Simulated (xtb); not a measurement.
xtb input (GFN1-xTB):

```bash
xtb mol.xyz --gfn 1 --sp --chrg -1 --uhf 0
```
mol.xyz:
```
8

C      1.22575544     0.17309225     0.00894148
C     -0.03107836     0.64387051    -0.00922939
H      1.47813325    -0.91357007     0.02636841
H      2.10642756     0.82312597     0.00806544
C     -1.09160938    -0.43922734    -0.00400391
H     -0.69725428    -1.48823368     0.01421419
H     -1.76093960    -0.33173915     0.86187210
H     -1.74477312    -0.35599558    -0.88476921
```

End of the output:

```
         :::::::::::::::::::::::::::::::::::::::::::::::::::::
         ::                     SUMMARY                     ::
         :::::::::::::::::::::::::::::::::::::::::::::::::::::
         :: total energy              -9.127811105002 Eh    ::
         :: gradient norm              0.016221249901 Eh/a0 ::
         :: HOMO-LUMO gap              3.750612542832 eV    ::
         ::.................................................::
         :: SCC energy                -9.256728831157 Eh    ::
         :: -> electrostatic           0.135259854600 Eh    ::
         :: repulsion energy           0.130612046000 Eh    ::
         :: dispersion energy         -0.001694319845 Eh    ::
         :: halogen bond corr.         0.000000000000 Eh    ::
         :: add. restraining           0.000000000000 Eh    ::
         :: total charge              -1.000000000000 e     ::
         :::::::::::::::::::::::::::::::::::::::::::::::::::::

           -------------------------------------------------
          |                Property Printout                |
           -------------------------------------------------

    * Orbital Energies and Occupations

         #    Occupation            Energy/Eh            Energy/eV
      -------------------------------------------------------------
         1        2.0000           -0.3911002             -10.6424
         2        2.0000           -0.3521613              -9.5828
         3        2.0000           -0.2965700              -8.0701
         4        2.0000           -0.2877587              -7.8303
         5        2.0000           -0.2846129              -7.7447
         6        2.0000           -0.2602794              -7.0826
         7        2.0000           -0.2131119              -5.7991
         8        2.0000           -0.1443820              -3.9288
         9        2.0000           -0.0860911              -2.3427 (HOMO)
        10                          0.0517413               1.4080 (LUMO)
        11                          0.0969596               2.6384
        12                          0.1331648               3.6236
        13                          0.1564640               4.2576
        14                          0.1572189               4.2781
        15                          0.1929943               5.2516
        16                          0.3776948              10.2776
        17                          0.4527616              12.3203
Note: The following floating-point exceptions are signalling: IEEE_DENORMAL
normal termination of xtb
        18                          0.4768260              12.9751
        19                          0.5403667              14.7041
        20                          0.6148350              16.7305
       ...                                ...                  ...
        22                          0.8207308              22.3332
      -------------------------------------------------------------
                  HL-Gap            0.1378325 Eh            3.7506 eV
             Fermi-level           -0.0171749 Eh           -0.4674 eV

  Mulliken/CM5 charges         n(s)   n(p)   n(d)
     1C    -0.11259 -0.20657   1.016  3.097  0.000
     2C    -0.50873 -0.52500   1.343  3.166  0.000
     3H    -0.08821 -0.03897   1.088  0.000  0.000
     4H    -0.09209 -0.04120   1.092  0.000  0.000
     5C    -0.01696 -0.15576   0.993  3.024  0.000
     6H    -0.05717 -0.00877   1.057  0.000  0.000
     7H    -0.06213 -0.01187   1.062  0.000  0.000
     8H    -0.06213 -0.01187   1.062  0.000  0.000

Wiberg/Mayer (AO) data.
largest (>0.10) Wiberg bond orders for each atom

 ---------------------------------------------------------------------------
     #   Z sym  total        # sym  WBO       # sym  WBO       # sym  WBO
 ---------------------------------------------------------------------------
     1   6 C    3.952 --     2 C    1.977     4 H    0.976     3 H    0.950
     2   6 C    3.144 --     1 C    1.977     5 C    1.020
     3   1 H    1.007 --     1 C    0.950
     4   1 H    1.043 --     1 C    0.976
     5   6 C    3.968 --     2 C    1.020     8 H    0.978     7 H    0.978
                             6 H    0.965
     6   1 H    1.016 --     5 C    0.965
     7   1 H    1.049 --     5 C    0.978
     8   1 H    1.049 --     5 C    0.978
 ---------------------------------------------------------------------------

Topologies differ in total number of bonds
Writing topology from bond orders to xtbtopo.mol

 dipole moment from electron density (au)
     X       Y       Z
  -0.2206  -1.1835   0.0144  total (Debye):    3.060

           -------------------------------------------------
          | TOTAL ENERGY               -9.127811105002 Eh   |
          | GRADIENT NORM               0.016221249901 Eh/α |
          | HOMO-LUMO GAP               3.750612542832 eV   |
           -------------------------------------------------

------------------------------------------------------------------------
------------------------------------------------------------------------
 total:
 SCF:
```
